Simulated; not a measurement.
HF, closed-shell singlet (the spin of the measured ground state), most abundant isotopes (1.0078 and 18.9984 u). Constants from fifth-degree fits in 1/R to seven points on the lowest solution found; no spin–orbit coupling, no relativity up to Kr; ω_e x_e and α_e move by some per cent with the fit.

Cores are frozen in the correlated methods. CBS: X⁻³ extrapolation of the correlation energy, Hartree–Fock from the larger set.

The values were computed with an electronic-structure code (Gaussian orbitals).

At CCSD(T)/CBS(aug-cc-pVQZ, aug-cc-pV5Z): B₀ = 20.546 cm⁻¹, fundamental 3963 cm⁻¹.

Taking the state as ¹Σ, work out the ideal-gas entropy and heat capacity at 298.15 K and 1 bar (rigid rotor, harmonic oscillator at the fundamental, no nuclear spin).


Translation: S = R(1.5 ln M + 2.5 ln T − 1.1517) with M = 20.006 u gives 146.22 J/(mol K). Rotation: q = kT/(σhcB₀) = 10.1 with σ = 1 and hc/k = 1.43878 cm K, S = R(ln q + 1) = 27.53. Vibration: u = hcν/kT = 19.122, S = R(u/(eᵘ − 1) − ln(1 − e⁻ᵘ)) = 0.00. Sum S° = 173.8 J/(mol K). C_p = 7R/2 + R u² eᵘ/(eᵘ − 1)² = 29.10 J/(mol K).

The program is a code for electronic structure.
